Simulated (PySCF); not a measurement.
# Radiative rates from a computed spectrum

Compound: C3H6S.
Numbering: `[CH3:1][C:2]([CH3:3])=[S:4]` (hydrogens: H5, H6, H7 on C1; H8, H9, H10 on C3)

Geometry (GFN2-xTB, Å), atoms numbered from 1 in this order:
```xyz
10
C3H6S angstrom
C     -1.2450   -0.1624    0.2519
C     -0.0497    0.3483   -0.4750
C      1.2801   -0.0640    0.0537
S     -0.1902    1.3056   -1.7789
H     -1.2180    0.1619    1.2928
H     -1.2464   -1.2531    0.2511
H     -2.1611    0.1956   -0.2098
H      2.0833    0.3585   -0.5439
H      1.3915    0.2656    1.0875
H      1.3642   -1.1514    0.0481
```

The calculation used TDDFT CAM-B3LYP/def2-SVPD, vertical, gas phase, core orbitals frozen in the response in PySCF 2.14.0, density-fitted response routines.

Relations used (vacuum, state to state): A = 0.6670 f ν̃² s⁻¹ (ν̃ in cm⁻¹); τ = 1/A; f = (2/3) ΔE |μ|² in atomic units; ∫σ dE = 109.76 f Mb·eV.

The rates are for emission to S0 at the absorption energy, with no other channel.

Energies and rates of the computed singlets with f of 0.002 or more:

```tsv
state	ν̃ (cm⁻¹)	A (s⁻¹)
S2	47060	4.16×10⁸
S3	48080	1.07×10⁸
S5	53380	2.52×10⁷
S8	59010	4.79×10⁶
```

Problem. Go back from the rates to the oscillator strengths and transition dipoles.

Solution. f = A / (0.6670 ν̃²), and |μ| follows from f:

| state | f | \|μ\| (D) | τ | main configurations (H = HOMO, L = LUMO) |
| --- | --- | --- | --- | --- |
| S2 | 0.282 | 3.57 | 2.4 ns | H-1→L (94%) |
| S3 | 0.069 | 1.75 | 9.4 ns | H→L+1 (89%), H→L+5 (10%) |
| S5 | 0.013 | 0.73 | 40 ns | H→L+2 (93%) |
| S8 | 0.0021 | 0.27 | 210 ns | H→L+3 (75%), H→L+6 (21%) |

Problem. Which computed singlets stay under f = 0.002?

Solution. S1 (2.58 eV, f 0.0000), S4 (6.49 eV, f 0.0004), S6 (7.21 eV, f 0.0000) and S7 (7.31 eV, f 0.0000).

Problem. By what factor does the largest A in the list exceed the smallest?

Solution. S2 has 87 times the rate of S8.

Problem. Suppose S2 emitted 0.3 eV lower with the same transition dipole. How would A change?

Solution. At fixed |μ|, A goes as the cube of the energy: (5.53/5.83)³ = 0.85, which makes τ about 2.8 ns.

On an Arm Neoverse V1 with one thread, on a shared host, this took 14 s of wall time.
